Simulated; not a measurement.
Isomers of C$_{2}$H$_{4}$OS, relaxed with PBE0-D4/def2-TZVP; electronic energies, one conformer each and not always the lowest. Functionals use def2-TZVPP; CBS adds triple-zeta CCSD(T) − MP2 to the MP2 limit of def2-TZVPP and def2-QZVPP.

(1) Order them by energy at frozen-core CCSD(T)/CBS, lowest first. (Best estimate.)
A. `C1OCS1`
B. `C=C(O)S`
C. `CC(O)=S`
D. `COC=S`
E. `CSC=O`
F. `SC1CO1`

(2) How do MP2/CBS(def2), r2SCAN-D4, B3LYP, PBE0-D4 place them (kcal/mol, against `CC(O)=S`)? (An estimate is asked.)

## Answers

(1) C (0.0 kcal/mol), E (3.8 kcal/mol), B (17.1 kcal/mol), D (21.5 kcal/mol), A (33.4 kcal/mol), F (34.8 kcal/mol).

(2) Computed: 
```
   isomer  MP2/CBS(def2)  r2SCAN-D4  B3LYP  PBE0-D4
 `SC1CO1`           35.1       35.5   36.2     33.4
  `COC=S`           22.8       21.7   19.5     22.0
  `CSC=O`            4.1        2.4    2.1      3.1
 `C1OCS1`           34.8       36.8   35.9     32.7
`C=C(O)S`           18.3       18.8   17.6     17.9
```

B3LYP here is the variant with VWN-RPA as its local correlation; programs differ in this.

Wall times of runs on species here (8 atoms): PBE0-D4/def2-TZVPP single point (6 runs), 1.7 to 2.9 s each; PBE0-D4/def2-TZVP vibrational analysis (6 runs), 35 s to 1.7 min each. They ran on 2 threads of various Arm Neoverse and Intel Xeon processors. The hosts were shared, and the program was a development build.
